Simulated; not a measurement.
Molecular dynamics of AlFH₆Si

input.yaml

```yaml
crystal:
  periodic: [false, false, false]
  atoms:
    - { symbol: Al, position_ang: [-0.4587, -1.2254, 0.578] }
    - { symbol: Si, position_ang: [0.1339, 1.1624, -0.5624] }
    - { symbol: H, position_ang: [-1.102, -2.2025, -0.4369] }
    - { symbol: H, position_ang: [-1.0687, -1.2583, 1.999] }
    - { symbol: H, position_ang: [1.0403, -0.2722, 0.2318] }
    - { symbol: F, position_ang: [1.645, -1.2055, 0.7252] }
    - { symbol: H, position_ang: [-1.3049, 1.1498, -0.9483] }
    - { symbol: H, position_ang: [0.2747, 2.3933, 0.231] }
    - { symbol: H, position_ang: [0.8405, 1.4584, -1.8174] }
magnetization:
  spin_polarized: true
basis:
  gaussian: { orbitals: "6-31G*" }
hamiltonian:
  xc: b3lyp
md:
  timestep: 0.5
  n_steps: 150
  ensemble: nve
  temperature: 100.0
  initial_velocities: maxwell_boltzmann
  seed: 607593
```

Launched with:

```bash
$ dft run input.yaml --threads 1 --pin off --max-ram 2048MiB --backend cpu --events-out ev --progress --plain --runs-dir out
```

It starts from a rough guess of a transition structure, not a stationary point.

Output, in part (one step line in 2, the closing report, with atoms numbered from 0):

```
md step     0: t =     0.00 fs  T =   100.0 K  F+E_penalty+E_count = -17288.16235883 eV  E_kin = 0.090482 eV  conserved = -17288.07187683 eV  (24 SCF iters)
md step     2: t =     1.00 fs  T =   110.3 K  F+E_penalty+E_count = -17288.17165784 eV  E_kin = 0.099810 eV  conserved = -17288.07184765 eV  (23 SCF iters)
md step     4: t =     2.00 fs  T =   128.0 K  F+E_penalty+E_count = -17288.18760302 eV  E_kin = 0.115857 eV  conserved = -17288.07174649 eV  (23 SCF iters)
md step     6: t =     3.00 fs  T =   159.2 K  F+E_penalty+E_count = -17288.21577422 eV  E_kin = 0.144039 eV  conserved = -17288.07173569 eV  (24 SCF iters)
md step     8: t =     4.00 fs  T =   203.8 K  F+E_penalty+E_count = -17288.25627437 eV  E_kin = 0.184384 eV  conserved = -17288.07189040 eV  (24 SCF iters)
md step    10: t =     5.00 fs  T =   251.6 K  F+E_penalty+E_count = -17288.29970643 eV  E_kin = 0.227623 eV  conserved = -17288.07208385 eV  (25 SCF iters)
md step    12: t =     6.00 fs  T =   289.7 K  F+E_penalty+E_count = -17288.33428995 eV  E_kin = 0.262143 eV  conserved = -17288.07214697 eV  (25 SCF iters)
md step    14: t =     7.00 fs  T =   313.4 K  F+E_penalty+E_count = -17288.35560550 eV  E_kin = 0.283558 eV  conserved = -17288.07204789 eV  (25 SCF iters)
md step    16: t =     8.00 fs  T =   328.4 K  F+E_penalty+E_count = -17288.36897717 eV  E_kin = 0.297105 eV  conserved = -17288.07187236 eV  (24 SCF iters)
md step    18: t =     9.00 fs  T =   345.9 K  F+E_penalty+E_count = -17288.38473469 eV  E_kin = 0.313015 eV  conserved = -17288.07171972 eV  (25 SCF iters)
md step    20: t =    10.00 fs  T =   376.4 K  F+E_penalty+E_count = -17288.41221707 eV  E_kin = 0.340576 eV  conserved = -17288.07164062 eV  (25 SCF iters)
md step    22: t =    11.00 fs  T =   425.3 K  F+E_penalty+E_count = -17288.45644615 eV  E_kin = 0.384812 eV  conserved = -17288.07163422 eV  (25 SCF iters)
md step    24: t =    12.00 fs  T =   493.3 K  F+E_penalty+E_count = -17288.51799178 eV  E_kin = 0.446324 eV  conserved = -17288.07166734 eV  (25 SCF iters)
md step    26: t =    13.00 fs  T =   578.4 K  F+E_penalty+E_count = -17288.59506924 eV  E_kin = 0.523382 eV  conserved = -17288.07168738 eV  (25 SCF iters)
md step    28: t =    14.00 fs  T =   680.1 K  F+E_penalty+E_count = -17288.68702817 eV  E_kin = 0.615394 eV  conserved = -17288.07163369 eV  (27 SCF iters)
md step    30: t =    15.00 fs  T =   803.3 K  F+E_penalty+E_count = -17288.79835271 eV  E_kin = 0.726869 eV  conserved = -17288.07148385 eV  (26 SCF iters)
md step    32: t =    16.00 fs  T =   959.9 K  F+E_penalty+E_count = -17288.93989916 eV  E_kin = 0.868504 eV  conserved = -17288.07139520 eV  (26 SCF iters)
md step    34: t =    17.00 fs  T =  1157.5 K  F+E_penalty+E_count = -17289.11916286 eV  E_kin = 1.047306 eV  conserved = -17288.07185713 eV  (25 SCF iters)
md step    36: t =    18.00 fs  T =  1369.7 K  F+E_penalty+E_count = -17289.31275682 eV  E_kin = 1.239341 eV  conserved = -17288.07341550 eV  (25 SCF iters)
md step    38: t =    19.00 fs  T =  1510.1 K  F+E_penalty+E_count = -17289.44176201 eV  E_kin = 1.366384 eV  conserved = -17288.07537792 eV  (24 SCF iters)
md step    40: t =    20.00 fs  T =  1489.2 K  F+E_penalty+E_count = -17289.42227516 eV  E_kin = 1.347498 eV  conserved = -17288.07477727 eV  (24 SCF iters)
md step    42: t =    21.00 fs  T =  1379.6 K  F+E_penalty+E_count = -17289.31933904 eV  E_kin = 1.248245 eV  conserved = -17288.07109393 eV  (24 SCF iters)
md step    44: t =    22.00 fs  T =  1393.3 K  F+E_penalty+E_count = -17289.33208076 eV  E_kin = 1.260650 eV  conserved = -17288.07143041 eV  (24 SCF iters)
md step    46: t =    23.00 fs  T =  1507.2 K  F+E_penalty+E_count = -17289.43963814 eV  E_kin = 1.363740 eV  conserved = -17288.07589855 eV  (23 SCF iters)
md step    48: t =    24.00 fs  T =  1468.1 K  F+E_penalty+E_count = -17289.40509563 eV  E_kin = 1.328386 eV  conserved = -17288.07670941 eV  (24 SCF iters)
md step    50: t =    25.00 fs  T =  1217.9 K  F+E_penalty+E_count = -17289.17542503 eV  E_kin = 1.102007 eV  conserved = -17288.07341844 eV  (24 SCF iters)
md step    52: t =    26.00 fs  T =   960.3 K  F+E_penalty+E_count = -17288.93900239 eV  E_kin = 0.868912 eV  conserved = -17288.07009062 eV  (25 SCF iters)
md step    54: t =    27.00 fs  T =   907.3 K  F+E_penalty+E_count = -17288.89117010 eV  E_kin = 0.820942 eV  conserved = -17288.07022802 eV  (24 SCF iters)
md step    56: t =    28.00 fs  T =  1053.0 K  F+E_penalty+E_count = -17289.02625522 eV  E_kin = 0.952775 eV  conserved = -17288.07348008 eV  (24 SCF iters)
md step    58: t =    29.00 fs  T =  1193.4 K  F+E_penalty+E_count = -17289.15603317 eV  E_kin = 1.079841 eV  conserved = -17288.07619251 eV  (24 SCF iters)
md step    60: t =    30.00 fs  T =  1163.8 K  F+E_penalty+E_count = -17289.12778776 eV  E_kin = 1.053034 eV  conserved = -17288.07475393 eV  (24 SCF iters)
md step    62: t =    31.00 fs  T =  1066.1 K  F+E_penalty+E_count = -17289.03468470 eV  E_kin = 0.964671 eV  conserved = -17288.07001395 eV  (23 SCF iters)
md step    64: t =    32.00 fs  T =  1176.8 K  F+E_penalty+E_count = -17289.13453293 eV  E_kin = 1.064825 eV  conserved = -17288.06970751 eV  (23 SCF iters)
md step    66: t =    33.00 fs  T =  1516.5 K  F+E_penalty+E_count = -17289.44612003 eV  E_kin = 1.372171 eV  conserved = -17288.07394923 eV  (23 SCF iters)
md step    68: t =    34.00 fs  T =  1833.7 K  F+E_penalty+E_count = -17289.73491110 eV  E_kin = 1.659210 eV  conserved = -17288.07570072 eV  (23 SCF iters)
md step    70: t =    35.00 fs  T =  1985.6 K  F+E_penalty+E_count = -17289.87132213 eV  E_kin = 1.796647 eV  conserved = -17288.07467547 eV  (24 SCF iters)
md step    72: t =    36.00 fs  T =  2007.1 K  F+E_penalty+E_count = -17289.88936386 eV  E_kin = 1.816057 eV  conserved = -17288.07330726 eV  (24 SCF iters)
md step    74: t =    37.00 fs  T =  1977.0 K  F+E_penalty+E_count = -17289.86134466 eV  E_kin = 1.788868 eV  conserved = -17288.07247703 eV  (23 SCF iters)
md step    76: t =    38.00 fs  T =  1949.5 K  F+E_penalty+E_count = -17289.83606689 eV  E_kin = 1.763980 eV  conserved = -17288.07208684 eV  (25 SCF iters)
md step    78: t =    39.00 fs  T =  1950.7 K  F+E_penalty+E_count = -17289.83694118 eV  E_kin = 1.764996 eV  conserved = -17288.07194512 eV  (25 SCF iters)
md step    80: t =    40.00 fs  T =  1988.1 K  F+E_penalty+E_count = -17289.87086176 eV  E_kin = 1.798833 eV  conserved = -17288.07202895 eV  (25 SCF iters)
md step    82: t =    41.00 fs  T =  2052.5 K  F+E_penalty+E_count = -17289.92959012 eV  E_kin = 1.857147 eV  conserved = -17288.07244264 eV  (24 SCF iters)
md step    84: t =    42.00 fs  T =  2112.9 K  F+E_penalty+E_count = -17289.98501011 eV  E_kin = 1.911763 eV  conserved = -17288.07324719 eV  (25 SCF iters)
md step    86: t =    43.00 fs  T =  2116.4 K  F+E_penalty+E_count = -17289.98904910 eV  E_kin = 1.914929 eV  conserved = -17288.07412042 eV  (24 SCF iters)
md step    88: t =    44.00 fs  T =  2015.3 K  F+E_penalty+E_count = -17289.89757592 eV  E_kin = 1.823516 eV  conserved = -17288.07405962 eV  (24 SCF iters)
md step    90: t =    45.00 fs  T =  1831.1 K  F+E_penalty+E_count = -17289.72899930 eV  E_kin = 1.656796 eV  conserved = -17288.07220292 eV  (24 SCF iters)
md step    92: t =    46.00 fs  T =  1689.9 K  F+E_penalty+E_count = -17289.59931491 eV  E_kin = 1.529045 eV  conserved = -17288.07026985 eV  (24 SCF iters)
md step    94: t =    47.00 fs  T =  1707.8 K  F+E_penalty+E_count = -17289.61633975 eV  E_kin = 1.545209 eV  conserved = -17288.07113094 eV  (24 SCF iters)
md step    96: t =    48.00 fs  T =  1833.7 K  F+E_penalty+E_count = -17289.73260847 eV  E_kin = 1.659199 eV  conserved = -17288.07340997 eV  (24 SCF iters)
md step    98: t =    49.00 fs  T =  1922.9 K  F+E_penalty+E_count = -17289.81415160 eV  E_kin = 1.739890 eV  conserved = -17288.07426198 eV  (24 SCF iters)
md step   100: t =    50.00 fs  T =  1904.0 K  F+E_penalty+E_count = -17289.79641501 eV  E_kin = 1.722772 eV  conserved = -17288.07364263 eV  (24 SCF iters)
md step   102: t =    51.00 fs  T =  1802.0 K  F+E_penalty+E_count = -17289.70313094 eV  E_kin = 1.630489 eV  conserved = -17288.07264169 eV  (24 SCF iters)
md step   104: t =    52.00 fs  T =  1676.7 K  F+E_penalty+E_count = -17289.58899802 eV  E_kin = 1.517143 eV  conserved = -17288.07185526 eV  (23 SCF iters)
md step   106: t =    53.00 fs  T =  1580.2 K  F+E_penalty+E_count = -17289.50118568 eV  E_kin = 1.429791 eV  conserved = -17288.07139515 eV  (25 SCF iters)
md step   108: t =    54.00 fs  T =  1544.6 K  F+E_penalty+E_count = -17289.46876182 eV  E_kin = 1.397543 eV  conserved = -17288.07121892 eV  (24 SCF iters)
md step   110: t =    55.00 fs  T =  1582.4 K  F+E_penalty+E_count = -17289.50312172 eV  E_kin = 1.431819 eV  conserved = -17288.07130247 eV  (24 SCF iters)
md step   112: t =    56.00 fs  T =  1687.8 K  F+E_penalty+E_count = -17289.59883947 eV  E_kin = 1.527165 eV  conserved = -17288.07167404 eV  (24 SCF iters)
md step   114: t =    57.00 fs  T =  1834.8 K  F+E_penalty+E_count = -17289.73249554 eV  E_kin = 1.660136 eV  conserved = -17288.07235978 eV  (23 SCF iters)
md step   116: t =    58.00 fs  T =  1977.6 K  F+E_penalty+E_count = -17289.86263822 eV  E_kin = 1.789377 eV  conserved = -17288.07326164 eV  (25 SCF iters)
md step   118: t =    59.00 fs  T =  2060.8 K  F+E_penalty+E_count = -17289.93856450 eV  E_kin = 1.864611 eV  conserved = -17288.07395328 eV  (24 SCF iters)
md step   120: t =    60.00 fs  T =  2050.6 K  F+E_penalty+E_count = -17289.92903293 eV  E_kin = 1.855452 eV  conserved = -17288.07358108 eV  (24 SCF iters)
md step   122: t =    61.00 fs  T =  1987.8 K  F+E_penalty+E_count = -17289.87035589 eV  E_kin = 1.798618 eV  conserved = -17288.07173812 eV  (24 SCF iters)
md step   124: t =    62.00 fs  T =  1996.3 K  F+E_penalty+E_count = -17289.87656744 eV  E_kin = 1.806271 eV  conserved = -17288.07029654 eV  (24 SCF iters)
md step   126: t =    63.00 fs  T =  2162.0 K  F+E_penalty+E_count = -17290.02786551 eV  E_kin = 1.956257 eV  conserved = -17288.07160900 eV  (25 SCF iters)
md step   128: t =    64.00 fs  T =  2405.0 K  F+E_penalty+E_count = -17290.25024809 eV  E_kin = 2.176114 eV  conserved = -17288.07413424 eV  (24 SCF iters)
md step   130: t =    65.00 fs  T =  2563.9 K  F+E_penalty+E_count = -17290.39511033 eV  E_kin = 2.319913 eV  conserved = -17288.07519713 eV  (24 SCF iters)
md step   132: t =    66.00 fs  T =  2556.5 K  F+E_penalty+E_count = -17290.38782466 eV  E_kin = 2.313158 eV  conserved = -17288.07466677 eV  (23 SCF iters)
md step   134: t =    67.00 fs  T =  2404.9 K  F+E_penalty+E_count = -17290.24952287 eV  E_kin = 2.175961 eV  conserved = -17288.07356156 eV  (24 SCF iters)
md step   136: t =    68.00 fs  T =  2178.3 K  F+E_penalty+E_count = -17290.04350769 eV  E_kin = 1.970974 eV  conserved = -17288.07253398 eV  (24 SCF iters)
md step   138: t =    69.00 fs  T =  1947.3 K  F+E_penalty+E_count = -17289.83370211 eV  E_kin = 1.761922 eV  conserved = -17288.07178019 eV  (25 SCF iters)
md step   140: t =    70.00 fs  T =  1765.7 K  F+E_penalty+E_count = -17289.66896713 eV  E_kin = 1.597655 eV  conserved = -17288.07131240 eV  (23 SCF iters)
md step   142: t =    71.00 fs  T =  1667.6 K  F+E_penalty+E_count = -17289.58001595 eV  E_kin = 1.508882 eV  conserved = -17288.07113392 eV  (24 SCF iters)
md step   144: t =    72.00 fs  T =  1665.7 K  F+E_penalty+E_count = -17289.57844328 eV  E_kin = 1.507147 eV  conserved = -17288.07129656 eV  (24 SCF iters)
md step   146: t =    73.00 fs  T =  1748.7 K  F+E_penalty+E_count = -17289.65409979 eV  E_kin = 1.582234 eV  conserved = -17288.07186535 eV  (23 SCF iters)
md step   148: t =    74.00 fs  T =  1878.6 K  F+E_penalty+E_count = -17289.77264328 eV  E_kin = 1.699819 eV  conserved = -17288.07282452 eV  (24 SCF iters)
md step   150: t =    75.00 fs  T =  1995.2 K  F+E_penalty+E_count = -17289.87916141 eV  E_kin = 1.805276 eV  conserved = -17288.07388501 eV  (25 SCF iters)
Total energy: -17289.87946023 eV, -635.3913506622 hartree
Atom 0 at    -0.041827    -1.655539     0.796976 Å, force    -7.281838     2.264593    -1.513471 eV/Å
Atom 1 at    -0.065357     2.007509    -0.990651 Å, force     0.695072    -0.141602     0.756459 eV/Å
Atom 2 at    -0.882304    -2.376889    -0.362748 Å, force     0.311912     0.006280     0.099331 eV/Å
Atom 3 at    -0.791324    -0.524241     1.688125 Å, force     0.312657    -0.285154    -0.193582 eV/Å
Atom 4 at     0.813655     0.796044    -0.859767 Å, force    -0.590171    -0.303681     0.236987 eV/Å
Atom 5 at     1.364405    -2.048959     1.149618 Å, force     6.677482    -1.925451     1.580903 eV/Å
Atom 6 at    -1.532455     1.884445    -0.993465 Å, force    -0.142419    -0.369801     0.060188 eV/Å
Atom 7 at     0.362150     2.889039     0.133327 Å, force    -0.111656     0.078364    -0.174265 eV/Å
Atom 8 at     0.391848     2.464467    -2.274996 Å, force     0.128961     0.676451    -0.852550 eV/Å
Dipole moment:    -0.128693     0.103288    -0.087020 e Å
```

The run went to its last step. The conserved energy stayed within 0.57 meV per atom of its start (net change -0.22 meV per atom), so the integration is sound. The system heated up, since it started high on the potential surface and ran downhill. A run of 0.075 ps of so small a system gives no equilibrium averages. The orbitals stay closed-shell, which can raise the energy where a bond breaks towards radicals; this wasn't checked here.

The step under study would form Al1–F6, Si2–H5 and break Al1–Si2, H5–F6. These pairs go: Al1–F6 2.11 → 1.50 Å, Si2–H5 1.87 → 1.50 Å, Al1–Si2 2.71 → 4.08 Å, H5–F6 1.22 → 3.53 Å. In the last frame they stand as after the step (other bonds may differ from the relaxed reactants and products). Also parted: Al1–H5 1.81 → 3.08 Å. It ends as AlFH2 + H4Si. Pairs count as bonded within 1.25 times the sum of covalent radii (0.12 Å more for H–H).

Last frame:

```xyz
9
Properties=species:S:1:pos:R:3
Al -0.042 -1.655 0.797
Si -0.065 2.007 -0.991
H -0.882 -2.377 -0.363
H -0.791 -0.524 1.688
H 0.814 0.796 -0.860
F 1.364 -2.049 1.150
H -1.532 1.884 -0.994
H 0.362 2.889 0.133
H 0.392 2.465 -2.275
```

The run took 9.5 min on 1 thread of Arm Neoverse V2 (shared host), peak memory 0.16 GiB.
